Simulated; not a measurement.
Compare A (`CCCCN`) with its isomer B (`CCN(C)C`).

Program: an electronic-structure code. Geometries: PBE0-D4/def2-TZVP. ΔE: electronic, gas phase. CCSD(T)/CBS adds triple-zeta CCSD(T) − MP2 to the extrapolated MP2 energy (def2 sets, frozen cores). DFT in def2-TZVPP. B3LYP here is the variant with VWN-RPA as its local correlation; programs differ in this. One conformer a species, not always the lowest.

Which is lower in electronic energy at CCSD(T)/CBS, and by how much? (Best estimate.)

Computed: A, by 44.7 kJ/mol.

Give E(B) − E(A) in kJ/mol with B3LYP, MP2/def2-TZVPP, PBE-D4, PBE0-D4, HF/def2-TZVPP, r2SCAN-D4, B3LYP-D4. (An estimate is asked.)

Computed: B3LYP 40.3, MP2/def2-TZVPP 43.5, PBE-D4 39.6, PBE0-D4 43.0, HF/def2-TZVPP 44.0, r2SCAN-D4 40.9, B3LYP-D4 39.2. None reverses the order clearly.

Largest T1 diagnostic: 0.009.

From PBE to PBE0 (25 % exact exchange), in def2-TZVPP and without D4, E(B) − E(A) moves by +3.1 kJ/mol.

Wall time of a run on species here: PBE0-D4/def2-TZVP vibrational analysis, 3.3 min. It ran on one NVIDIA H100 GPU, with 2 threads (processor not recorded). Shared GPU; development build.
